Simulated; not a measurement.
Relaxed structures of CH2OS2, closed shell (PBE0-D4/def2-TZVP; forces vanish, vibrations not checked; lower isomers may exist, and structures with a doubtful reference or unclear bonds are left out; Å). Program: an electronic-structure code. Basis: def2-TZVPP. Cores are frozen in the correlated methods.

Q: Rank them by CCSD(T) energy, lowest first, and give each one's height above the lowest. Links in brackets join atoms within 1.22 times the sum of their covalent radii (1.1 for two metals). (To be estimated.)
A.
a complex of H₂SO ([OH][SH]) + CS
```
6
angstrom
O 0.2503 1.9758 0.4783
C 0.8521 -0.8002 0.1183
S -0.2610 -1.0751 -0.8882
S -1.0128 2.0795 -0.5444
H 0.6042 1.0542 0.4981
H -2.0195 1.7910 0.3114
```
B.
CH₂OS₂ ([CH][S]([O])[SH])
```
6
angstrom
O -1.5606 -1.0101 -1.1007
C 0.8989 -1.0237 -0.0181
S -0.4377 -0.3924 -0.4278
S -0.9954 1.6153 -0.0997
H 1.6076 -0.3689 0.4826
H -2.1969 1.4444 -0.6777
```
C.
a complex of H₂S₂ ([SH][SH]) + CO
```
6
angstrom
O 1.4470 -1.9509 0.7822
C 0.8517 -1.0034 0.8759
S -0.8006 -0.0999 -2.0138
S -1.1954 1.5044 -0.8092
H -1.8900 -0.8417 -1.7347
H -0.5642 1.0617 0.2972
```
D.
a complex of H₂S₂ ([S][SH2]) + CO
```
6
angstrom
O 1.4017 -1.1914 0.8595
C 1.1194 -2.0266 0.1542
S -0.9603 -0.3132 -1.5871
S -0.5566 1.2506 -0.4705
H 0.4144 0.8791 0.4201
H -1.4626 1.2930 0.5506
```
E.
CH₂OS₂ ([O][CH][S][SH])
```
6
angstrom
O 1.1901 -1.9392 0.2275
C 0.7549 -0.8343 0.1599
S -0.5777 -0.3936 -0.9479
S -0.7604 1.6023 -0.5675
H 1.1072 0.0365 0.7477
H -1.7141 1.5283 0.3802
```

A: By the calculation: E (0.0 kJ/mol), C (4.7 kJ/mol), D (122.2 kJ/mol), A (259.4 kJ/mol), B (369.1 kJ/mol). Heights count from the lowest.

T1 diagnostic: at most 0.028. The T1 diagnostic is large here, which may signal multireference character or strong orbital relaxation, so CCSD(T) is less sure.

For scale, one of the runs: CCSD(T)/def2-TZVPP, 174 basis functions, launched by `dft run in.yaml --threads 2 --pin off --events-out ev --progress --plain --max-ram 4352MiB`. Hardware: 2 CPU threads of an Arm Neoverse V2, shared host. Wall time 42 s; peak host memory 1.5 GiB.
